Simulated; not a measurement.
**Two structures, one formula**

The two ends of one reaction step of CH5NO2S, closed shell (PBE0-D4/def2-TZVP).

A:

```
10
angstrom
H -1.0537 0.3243 0.5496
O -0.2052 0.4175 1.0670
C 0.7903 0.0849 0.2665
S 2.3771 0.2100 1.0283
N 0.6104 -0.2905 -0.9354
H -1.2244 -0.1928 -1.2163
O -2.0693 0.0446 -0.7693
H 1.9189 0.6494 2.2100
H 1.4715 -0.5028 -1.4227
H -2.6156 -0.7446 -0.7778
```

B:

H1  (-1.773, 0.236, 0.127)
O2  (-0.173, 0.379, 1.153)
C3  (0.753, 0.122, 0.409)
S4  (2.459, 0.205, 0.950)
N5  (0.619, -0.252, -0.872)
H6  (-0.325, -0.307, -1.243)
O7  (-2.204, 0.032, -0.723)
H8  (2.118, 0.609, 2.181)
H9  (1.416, -0.415, -1.459)
H10  (-2.890, -0.609, -0.525)
(Å)

Computed with an electronic-structure code (basis: def2-TZVPP); correlated methods freeze the cores. B3LYP uses VWN-RPA correlation.

Task: Which structure is lower at CCSD(T), and by how much? (An estimate is asked for; the value comes from the calculation.)

Result: Computed: B, by 49.3 kJ/mol (electronic energy, against the other). By their contacts, A is a complex of CH₃NOS ([NH][C]([OH])[SH]) + H₂O and B is a complex of CH₃NOS ([NH2][C]([O])[SH]) + H₂O.

All methods give the same order:

```json
{"method": "SPW92", "E(B) − E(A) (kJ/mol)": "-42.0"}
{"method": "PBE-D4", "E(B) − E(A) (kJ/mol)": "-51.9"}
{"method": "BLYP-D4", "E(B) − E(A) (kJ/mol)": "-55.1"}
{"method": "r2SCAN-D4", "E(B) − E(A) (kJ/mol)": "-54.6"}
{"method": "B97M-V", "E(B) − E(A) (kJ/mol)": "-56.4"}
{"method": "PBE0-D4", "E(B) − E(A) (kJ/mol)": "-53.0"}
{"method": "B3LYP-D4", "E(B) − E(A) (kJ/mol)": "-55.7"}
{"method": "r2SCAN0-D4", "E(B) − E(A) (kJ/mol)": "-54.6"}
{"method": "BHLYP-D4", "E(B) − E(A) (kJ/mol)": "-57.4"}
{"method": "CAM-B3LYP-D4", "E(B) − E(A) (kJ/mol)": "-54.6"}
{"method": "wB97X-V", "E(B) − E(A) (kJ/mol)": "-54.8"}
{"method": "wB97M-V", "E(B) − E(A) (kJ/mol)": "-52.2"}
{"method": "B2PLYP", "E(B) − E(A) (kJ/mol)": "-55.4"}
{"method": "PBE-QIDH", "E(B) − E(A) (kJ/mol)": "-53.1"}
{"method": "RPA on PBE", "E(B) − E(A) (kJ/mol)": "-49.2"}
{"method": "HF", "E(B) − E(A) (kJ/mol)": "-66.0"}
{"method": "MP2", "E(B) − E(A) (kJ/mol)": "-51.3"}
{"method": "CCSD", "E(B) − E(A) (kJ/mol)": "-51.2"}
{"method": "CCSD(T)", "E(B) − E(A) (kJ/mol)": "-49.3"}
```

T1 diagnostic: at most 0.015.

Labels in which every atom is bracketed show which atoms are joined, not bond orders.

For scale, one of the runs: CCSD(T)/def2-TZVPP, 236 basis functions (an equivalent command: `dft run in.yaml --threads 4`). The run took 2.5 min on 4 CPU threads (shared host), with 4.6 GiB of host memory at its peak.
